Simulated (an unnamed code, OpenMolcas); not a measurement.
## Worked example: the enthalpy of C3H6O → CO + C2H6

Species: C3H6O `C=CCO`, singlet; CO (carbon monoxide), singlet; C2H6 (ethane) `CC`, singlet. 

Shapes, held fixed at every level: PBE0-D4/def2-TZVP. Flexible molecules stand in one conformer, not always the lowest. Programs: unnamed code, OpenMolcas 26.06. A level may come from different programs for different species; with the same settings they agree closely. The zero-point and thermal terms to 298 K, harmonic and unscaled (PBE0-D4/def2-TZVP), stand in the table.

At HF/3-21G; 1 Eh = 2625.50 kJ/mol:

```
species  energy (Eh)  H(298 K) − E (kJ/mol)  tabulated ΔfH (kJ/mol)
  C3H6O  -190.850681                  239.8                  -124.5
     CO  -112.093220                   22.1                  -110.5
   C2H6   -78.793397                  207.7                   -83.8
```

**Question.** Work out the reaction enthalpy at 298 K from the calculation and from the table of heats.

**Answer.** 
1. Electronic: (-112.093220) + (-78.793397) − [(-190.850681)] = -0.035936 Eh = -94.3 kJ/mol.
2. Zero-point and thermal: (22.1) + (207.7) − [(239.8)] = -10.0 kJ/mol.
3. Computed ΔH = -104.3 kJ/mol.
4. From the heats of formation (Active Thermochemical Tables, CRC Handbook of Chemistry and Physics): (-110.5) + (-83.8) − [(-124.5)] = -69.8 kJ/mol.
5. Computed less tabulated: -34.5 kJ/mol. Tabulated heats carry uncertainties of their own.

The unnamed code was a development build.
